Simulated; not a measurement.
H2O, charge -1, doublet, at the geometry of the source list (a state made from the parent by changing its charge; the spin is typed, not shown lowest) (a gas-phase anion, which may not be bound at this level); BLYP/def2-TZVP.

The input:
Input:
```yaml
crystal:
  periodic: [false, false, false]
  atoms:
    - {symbol: O, position_ang: [0.00700000, 0.37900000, -0.00000000]}
    - {symbol: H, position_ang: [-0.77590000, -0.17530000, -0.00000000]}
    - {symbol: H, position_ang: [0.76890000, -0.20370000, 0.00000000]}
basis:
  gaussian:
    orbitals: def2-TZVP
hamiltonian:
  xc: blyp
total_charge: -1
magnetization: {spin_polarized: true, initial_magnetization: 1}
accuracy: high
```

Problem. What does the program print? Leave out banner, timings and long lists.

Solution. 
```
Functional definition: BLYP
661 factors; integrals over basis functions are off by at most 3.4e-9 eV
mean field evaluation 1: about -2075.4754 eV, gradient 2.5e1 eV
mean field evaluation 2: about -2070.1955 eV, gradient 5.0e1 eV
mean field evaluation 4: about -2077.5866 eV, gradient 2.8e-1 eV
mean field evaluation 8: about -2077.5610 eV, gradient 2.7e-2 eV
mean field evaluation 16: about -2077.5610 eV, gradient 5.8e-7 eV
mean field -2077.56102186 eV, -76.3489593319 hartree, gradient 1.9e-8 eV, S^2 0.750453; 0 other end points of the search recorded, 0 dependent functions left out
reference -2077.56105536 eV, -76.3489605629 hartree; 6, 5 occupied and 37, 38 virtual orbitals, 661 factors
Total energy: -2077.56105536 eV, -76.3489605629 hartree
```
